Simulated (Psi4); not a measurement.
# SF2 (sulfur difluoride): r2SCAN/cc-pVTZ (sweep point 5)

What is the vertical electron affinity of SF2 (sulfur difluoride) at r2SCAN/cc-pVTZ (sweep point 5)? 

Program for the calculation: Psi4 1.11.

4 further runs of the same task are left out: 4 set aside as unsound or not needed.

### Step 1. The system as given

SF2: 3 atoms, total charge 0, spin state singlet. SMILES: `FSF`. The coordinates come from a GFN2-xTB relaxation.

Bond lengths: F1–S2 1.632 Å, S2–F3 1.632 Å. Angles: F1–S2–F3 97.2°.

### Step 2. The energy at r2SCAN/cc-pVTZ (sweep point 5)

input.inp reads:

```
memory 1600 mb

molecule mol {
  0 1
  F      0.454740     1.131520     0.375070
  S     -0.626960     0.131720    -0.328340
  F      0.172220    -1.263230    -0.046730
  symmetry c1
}

set {
  puream true
  scf_type pk
  dft_radial_points 75
  dft_spherical_points 302
}

E, wfn = energy('r2scan/cc-pVTZ', return_wfn=True)
print_variables()
```

On the command line:

```console
psi4 -i input.inp -o input.out -n 1
```

input.out, cut to the lines that bear on the results:

```text
[...]
  Running in c1 symmetry.
[...]
  Nuclear repulsion =  110.880898127985276
[...]
  Multiplicity = 1
[...]
  Nalpha       = 17
  Nbeta        = 17
[...]
    Number of basis functions: 94
[...]
   @RKS iter   1:  -597.75876120017097   -1.89082e-01   4.56507e-03 DIIS/ADIIS
[...]
   @RKS iter   8:  -597.80713043985907   -4.48674e-08   7.94680e-07 DIIS
[...]
    Orbital Energies [Eh]
    ---------------------
    Doubly Occupied:
       1A    -88.703104     2A    -24.533670     3A    -24.533625
       4A     -7.982458     5A     -5.933904     6A     -5.929509
       7A     -5.913342     8A     -1.213594     9A     -1.177954
      10A     -0.701610    11A     -0.526101    12A     -0.479482
      13A     -0.456676    14A     -0.410466    15A     -0.401120
      16A     -0.399978    17A     -0.226478
[...]
  @RKS Final Energy:  -597.80713043985907
   => Energetics <=
    Nuclear Repulsion Energy =            110.8808981279852759
    One-Electron Energy =               -1048.6579117681487787
    Two-Electron Energy =                 386.4300340704423320
    DFT Exchange-Correlation Energy =     -46.4601508701377526
    Empirical Dispersion Energy =           0.0000000000000000
    VV10 Nonlocal Energy =                  0.0000000000000000
    Total Energy =                       -597.8071304398590655
[...]
 Multipole Moments:
 ------------------------------------------------------------------------------------
     Multipole            Electronic (a.u.)      Nuclear  (a.u.)        Total (a.u.)
 ------------------------------------------------------------------------------------
 L = 1.  Multiply by 2.5417464519 to convert [e a0] to [Debye]
 Dipole X            :          0.4670225           -0.9302913           -0.4632688
 Dipole Y            :         -0.0876055            0.1739936            0.0863881
 Dipole Z            :         -0.0000000           -0.0000000           -0.0000000
 Magnitude           :                                                    0.4712546
[...]
```

Wall time 5.4 s (1 thread of AMD EPYC 9R45 (Zen 5), shared host); peak memory 0.93 GiB.

### Step 3. The doublet anion at the same level

f2s.in reads:

```
memory 1.6 GB

molecule {
  -1 2
  F      0.454740     1.131520     0.375070
  S     -0.626960     0.131720    -0.328340
  F      0.172220    -1.263230    -0.046730
  units angstrom
  symmetry c1
}

set reference uks
set puream true
set scf_type pk
set dft_radial_points 75
set dft_spherical_points 302
set maxiter 150

e = energy("r2scan/cc-pVTZ")
```

On the command line:

```console
psi4 -i f2s.in -o f2s.out -n 1
```

f2s.out, cut to the lines that bear on the results:

```text
[...]
  Running in c1 symmetry.
[...]
  Nuclear repulsion =  110.880898127985276
[...]
  Multiplicity = 2
[...]
  Nalpha       = 18
  Nbeta        = 17
[...]
    Number of basis functions: 94
[...]
   @UKS iter   1:  -597.67085601461520   -1.01177e-01   6.11130e-03 DIIS/ADIIS
[...]
   @UKS iter   9:  -597.78554380700655   -7.42685e-08   7.76499e-07 DIIS
[...]
   @S^2 Observed:                7.545765721E-01
[...]
    Orbital Energies [Eh]
    ---------------------
    Alpha Occupied:
       1A    -88.359255     2A    -24.228592     3A    -24.228509
       4A     -7.640955     5A     -5.589590     6A     -5.589411
       7A     -5.574999     8A     -0.923984     9A     -0.890258
      10A     -0.408393    11A     -0.243401    12A     -0.194305
      13A     -0.174869    14A     -0.130520    15A     -0.120552
      16A     -0.111763    17A      0.063190    18A      0.154185
    Alpha Virtual:
      19A      0.214730    20A      0.505232    21A      0.508132
      22A      0.514081    23A      0.535776    24A      0.618974
      25A      0.632569    26A      0.663202    27A      0.680775
[...]
  @UKS Final Energy:  -597.78554380700655
   => Energetics <=
    Nuclear Repulsion Energy =            110.8808981279852759
    One-Electron Energy =               -1059.0366755847032891
    Two-Electron Energy =                 397.1964358766524583
    DFT Exchange-Correlation Energy =     -46.8262022269409854
    Empirical Dispersion Energy =           0.0000000000000000
    VV10 Nonlocal Energy =                  0.0000000000000000
    Total Energy =                       -597.7855438070065475
[...]
 Multipole Moments:
 ------------------------------------------------------------------------------------
     Multipole            Electronic (a.u.)      Nuclear  (a.u.)        Total (a.u.)
 ------------------------------------------------------------------------------------
 L = 1.  Multiply by 2.5417464519 to convert [e a0] to [Debye]
 Dipole X            :          1.3547303           -0.9302913            0.4244390
 Dipole Y            :         -0.2537372            0.1739936           -0.0797436
 Dipole Z            :          0.0000000           -0.0000000            0.0000000
 Magnitude           :                                                    0.4318651
[...]
```

Run time: 8.1 s. Hardware: 1 thread of AMD EPYC 9R45 (Zen 5), shared host; peak memory 0.93 GiB.

### Step 4. Outcome

Level: r2SCAN/cc-pVTZ (sweep point 5).

| quantity | value |
| --- | --- |
| singlet SF2: total energy | -597.80713 Eh |
| singlet SF2: dipole moment | 1.20 D |
| singlet SF2: HOMO energy | -6.16 eV |
| singlet SF2: LUMO energy | -2.92 eV |
| singlet SF2: HOMO–LUMO gap | 3.24 eV |
| doublet anion: total energy | -597.78554 Eh |
| doublet anion: HOMO energy (highest over α and β) | 4.20 eV |
| doublet anion: LUMO energy (lowest over α and β) | 5.84 eV |
| doublet anion: ⟨S²⟩ | 0.755 |
| vertical electron affinity (to the doublet anion) | -0.587 eV |

What this shows: The anion lies 0.59 eV (56.7 kJ/mol) above the neutral: the electron isn't bound at this level, and such a value depends on the basis. Without diffuse functions anions come out too high. The HOMO (doublet anion) lies at positive energy, 4.20 eV, as semi-local functionals often give for anions; only total energies tell whether the electron is bound.
